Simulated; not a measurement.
# Molecular dynamics of CH₅B

input.yaml

```yaml
crystal:
  periodic: [false, false, false]
  atoms:
    - { symbol: B, position_ang: [0.004506, 0.037032, -0.0571] }
    - { symbol: C, position_ang: [0.020719, -0.095507, 1.71504] }
    - { symbol: H, position_ang: [-0.879248, 0.666597, 1.429373] }
    - { symbol: H, position_ang: [-0.351988, -1.217647, 1.811048] }
    - { symbol: H, position_ang: [0.98619, 0.546493, 2.00744] }
    - { symbol: H, position_ang: [-0.072026, 1.283896, -0.675751] }
    - { symbol: H, position_ang: [-0.090108, -1.416653, -0.687609] }
basis:
  gaussian: { orbitals: def2-TZVP }
hamiltonian:
  xc: pbe0
md:
  timestep: 0.5
  n_steps: 100
  ensemble: nvt_langevin
  temperature: 300.0
  initial_velocities: maxwell_boltzmann
  seed: 324262
  friction: 0.01
  temperature_schedule:
    - { n_steps: 25, end_temperature: 300.0 }
    - { n_steps: 75, end_temperature: 75.0 }
```

Command:

```bash
$ dft run input.yaml --threads 2 --pin off --max-ram 3072MiB --backend cpu --events-out ev --progress --plain --runs-dir out
```

It goes on from the last frame of an earlier run, with new velocities.

Output, in part (one step line in 2, the closing report, with atoms numbered from 0):

```
md step     0: t =     0.00 fs  T =   257.1 K (target 300.0 K)  F+E_penalty+E_count = -1789.00653230 eV  E_kin = 0.232668 eV  (25 SCF iters)
md step     2: t =     1.00 fs  T =   461.6 K (target 300.0 K)  F+E_penalty+E_count = -1789.20610744 eV  E_kin = 0.417629 eV  (29 SCF iters)
md step     4: t =     2.00 fs  T =  1092.6 K (target 300.0 K)  F+E_penalty+E_count = -1789.79595907 eV  E_kin = 0.988587 eV  (28 SCF iters)
md step     6: t =     3.00 fs  T =  1798.7 K (target 300.0 K)  F+E_penalty+E_count = -1790.49961573 eV  E_kin = 1.627500 eV  (28 SCF iters)
md step     8: t =     4.00 fs  T =  2406.4 K (target 300.0 K)  F+E_penalty+E_count = -1791.02993609 eV  E_kin = 2.177320 eV  (28 SCF iters)
md step    10: t =     5.00 fs  T =  2546.9 K (target 300.0 K)  F+E_penalty+E_count = -1791.20099611 eV  E_kin = 2.304517 eV  (29 SCF iters)
md step    12: t =     6.00 fs  T =  2356.9 K (target 300.0 K)  F+E_penalty+E_count = -1791.04615754 eV  E_kin = 2.132568 eV  (27 SCF iters)
md step    14: t =     7.00 fs  T =  2344.0 K (target 300.0 K)  F+E_penalty+E_count = -1791.02784825 eV  E_kin = 2.120891 eV  (27 SCF iters)
md step    16: t =     8.00 fs  T =  2676.2 K (target 300.0 K)  F+E_penalty+E_count = -1791.33027348 eV  E_kin = 2.421485 eV  (28 SCF iters)
md step    18: t =     9.00 fs  T =  2690.7 K (target 300.0 K)  F+E_penalty+E_count = -1791.42077882 eV  E_kin = 2.434625 eV  (28 SCF iters)
md step    20: t =    10.00 fs  T =  2254.8 K (target 300.0 K)  F+E_penalty+E_count = -1791.12110389 eV  E_kin = 2.040157 eV  (29 SCF iters)
md step    22: t =    11.00 fs  T =  1672.4 K (target 300.0 K)  F+E_penalty+E_count = -1790.58287503 eV  E_kin = 1.513215 eV  (29 SCF iters)
md step    24: t =    12.00 fs  T =  1226.4 K (target 300.0 K)  F+E_penalty+E_count = -1790.07510682 eV  E_kin = 1.109643 eV  (28 SCF iters)
md step    26: t =    13.00 fs  T =   947.8 K (target 298.5 K)  F+E_penalty+E_count = -1789.82994728 eV  E_kin = 0.857554 eV  (29 SCF iters)
md step    28: t =    14.00 fs  T =   950.8 K (target 292.5 K)  F+E_penalty+E_count = -1789.86781647 eV  E_kin = 0.860347 eV  (29 SCF iters)
md step    30: t =    15.00 fs  T =  1080.4 K (target 286.5 K)  F+E_penalty+E_count = -1790.01434419 eV  E_kin = 0.977581 eV  (28 SCF iters)
md step    32: t =    16.00 fs  T =  1342.5 K (target 280.5 K)  F+E_penalty+E_count = -1790.25091863 eV  E_kin = 1.214749 eV  (28 SCF iters)
md step    34: t =    17.00 fs  T =  1875.4 K (target 274.5 K)  F+E_penalty+E_count = -1790.78425177 eV  E_kin = 1.696871 eV  (27 SCF iters)
md step    36: t =    18.00 fs  T =  2725.2 K (target 268.5 K)  F+E_penalty+E_count = -1791.59465212 eV  E_kin = 2.465845 eV  (27 SCF iters)
md step    38: t =    19.00 fs  T =  3094.1 K (target 262.5 K)  F+E_penalty+E_count = -1791.99419188 eV  E_kin = 2.799629 eV  (26 SCF iters)
md step    40: t =    20.00 fs  T =  2409.5 K (target 256.5 K)  F+E_penalty+E_count = -1791.36551115 eV  E_kin = 2.180166 eV  (27 SCF iters)
md step    42: t =    21.00 fs  T =  1369.3 K (target 250.5 K)  F+E_penalty+E_count = -1790.47838322 eV  E_kin = 1.238937 eV  (28 SCF iters)
md step    44: t =    22.00 fs  T =  1175.3 K (target 244.5 K)  F+E_penalty+E_count = -1790.37868170 eV  E_kin = 1.063477 eV  (28 SCF iters)
md step    46: t =    23.00 fs  T =  1509.2 K (target 238.5 K)  F+E_penalty+E_count = -1790.70907757 eV  E_kin = 1.365550 eV  (28 SCF iters)
md step    48: t =    24.00 fs  T =  1704.4 K (target 232.5 K)  F+E_penalty+E_count = -1790.94035039 eV  E_kin = 1.542182 eV  (43 SCF iters)
md step    50: t =    25.00 fs  T =  1682.7 K (target 226.5 K)  F+E_penalty+E_count = -1790.97588538 eV  E_kin = 1.522518 eV  (28 SCF iters)
md step    52: t =    26.00 fs  T =  1368.7 K (target 220.5 K)  F+E_penalty+E_count = -1790.74931813 eV  E_kin = 1.238398 eV  (27 SCF iters)
md step    54: t =    27.00 fs  T =   779.7 K (target 214.5 K)  F+E_penalty+E_count = -1790.23678280 eV  E_kin = 0.705517 eV  (28 SCF iters)
md step    56: t =    28.00 fs  T =   337.0 K (target 208.5 K)  F+E_penalty+E_count = -1789.80948120 eV  E_kin = 0.304897 eV  (29 SCF iters)
md step    58: t =    29.00 fs  T =   701.7 K (target 202.5 K)  F+E_penalty+E_count = -1790.14743261 eV  E_kin = 0.634904 eV  (29 SCF iters)
md step    60: t =    30.00 fs  T =  1655.9 K (target 196.5 K)  F+E_penalty+E_count = -1791.01354760 eV  E_kin = 1.498323 eV  (27 SCF iters)
md step    62: t =    31.00 fs  T =  2263.7 K (target 190.5 K)  F+E_penalty+E_count = -1791.59180482 eV  E_kin = 2.048272 eV  (27 SCF iters)
md step    64: t =    32.00 fs  T =  2266.2 K (target 184.5 K)  F+E_penalty+E_count = -1791.66731282 eV  E_kin = 2.050519 eV  (27 SCF iters)
md step    66: t =    33.00 fs  T =  1945.5 K (target 178.5 K)  F+E_penalty+E_count = -1791.35963302 eV  E_kin = 1.760323 eV  (27 SCF iters)
md step    68: t =    34.00 fs  T =  1377.6 K (target 172.5 K)  F+E_penalty+E_count = -1790.85530446 eV  E_kin = 1.246493 eV  (28 SCF iters)
md step    70: t =    35.00 fs  T =  1214.6 K (target 166.5 K)  F+E_penalty+E_count = -1790.72033877 eV  E_kin = 1.099031 eV  (28 SCF iters)
md step    72: t =    36.00 fs  T =  1769.9 K (target 160.5 K)  F+E_penalty+E_count = -1791.24439017 eV  E_kin = 1.601476 eV  (29 SCF iters)
md step    74: t =    37.00 fs  T =  2224.3 K (target 154.5 K)  F+E_penalty+E_count = -1791.71618429 eV  E_kin = 2.012631 eV  (28 SCF iters)
md step    76: t =    38.00 fs  T =  1974.8 K (target 148.5 K)  F+E_penalty+E_count = -1791.50482799 eV  E_kin = 1.786816 eV  (28 SCF iters)
md step    78: t =    39.00 fs  T =  1142.2 K (target 142.5 K)  F+E_penalty+E_count = -1790.75567686 eV  E_kin = 1.033466 eV  (28 SCF iters)
md step    80: t =    40.00 fs  T =   558.1 K (target 136.5 K)  F+E_penalty+E_count = -1790.25574092 eV  E_kin = 0.505018 eV  (29 SCF iters)
md step    82: t =    41.00 fs  T =   781.7 K (target 130.5 K)  F+E_penalty+E_count = -1790.47308668 eV  E_kin = 0.707300 eV  (28 SCF iters)
md step    84: t =    42.00 fs  T =  1201.5 K (target 124.5 K)  F+E_penalty+E_count = -1790.87854019 eV  E_kin = 1.087117 eV  (27 SCF iters)
md step    86: t =    43.00 fs  T =  1387.7 K (target 118.5 K)  F+E_penalty+E_count = -1791.06873419 eV  E_kin = 1.255583 eV  (28 SCF iters)
md step    88: t =    44.00 fs  T =  1449.6 K (target 112.5 K)  F+E_penalty+E_count = -1791.16587372 eV  E_kin = 1.311586 eV  (28 SCF iters)
md step    90: t =    45.00 fs  T =  1566.2 K (target 106.5 K)  F+E_penalty+E_count = -1791.32163728 eV  E_kin = 1.417114 eV  (29 SCF iters)
md step    92: t =    46.00 fs  T =  1719.1 K (target 100.5 K)  F+E_penalty+E_count = -1791.48398133 eV  E_kin = 1.555460 eV  (28 SCF iters)
md step    94: t =    47.00 fs  T =  1715.7 K (target 94.5 K)  F+E_penalty+E_count = -1791.51763253 eV  E_kin = 1.552396 eV  (28 SCF iters)
md step    96: t =    48.00 fs  T =  1711.0 K (target 88.5 K)  F+E_penalty+E_count = -1791.47958795 eV  E_kin = 1.548191 eV  (27 SCF iters)
md step    98: t =    49.00 fs  T =  1703.2 K (target 82.5 K)  F+E_penalty+E_count = -1791.52680547 eV  E_kin = 1.541074 eV  (28 SCF iters)
md step   100: t =    50.00 fs  T =  1584.5 K (target 76.5 K)  F+E_penalty+E_count = -1791.43013720 eV  E_kin = 1.433726 eV  (24 SCF iters)
Total energy: -1791.43016457 eV, -65.8338442731 hartree
Atom 0 at    -0.076506     0.257638     0.024942 Å, force     0.200666     1.050557     5.029368 eV/Å
Atom 1 at     0.104195    -0.101050     1.667863 Å, force    -0.519187     0.307097    -4.829886 eV/Å
Atom 2 at    -0.448258     0.609089     2.146286 Å, force    -1.589589     1.666532     1.812600 eV/Å
Atom 3 at    -0.233967    -1.075315     1.765103 Å, force    -0.480270    -2.043273     0.837909 eV/Å
Atom 4 at     1.105436     0.018976     1.902249 Å, force     2.254005    -0.037178     0.625307 eV/Å
Atom 5 at    -0.443867     1.378060     0.038507 Å, force    -0.211246     0.329851    -1.364435 eV/Å
Atom 6 at     0.223302    -0.559347    -0.666216 Å, force     0.345620    -1.273586    -2.110864 eV/Å
Dipole moment:     0.006758    -0.025694    -0.002161 e Å
```

The run went to its last step. The schedule's set-point averaged 150 K over the second half and the system 1462 K, so it lags behind the ramp. A run of 0.05 ps of so small a system gives no equilibrium averages.

Joined: B1–H7 1.59 → 1.11 Å. It ends as one piece, CH5B. Pairs count as bonded within 1.25 times the sum of covalent radii (0.12 Å more for H–H).

Last frame:

```xyz
7
Properties=species:S:1:pos:R:3
B -0.076 0.258 0.025
C 0.104 -0.101 1.668
H -0.448 0.609 2.146
H -0.234 -1.075 1.765
H 1.105 0.019 1.902
H -0.444 1.378 0.038
H 0.223 -0.559 -0.666
```

Run time: 76 s on 2 threads of Arm Neoverse V1, with other jobs on the host, peak memory 0.12 GiB.
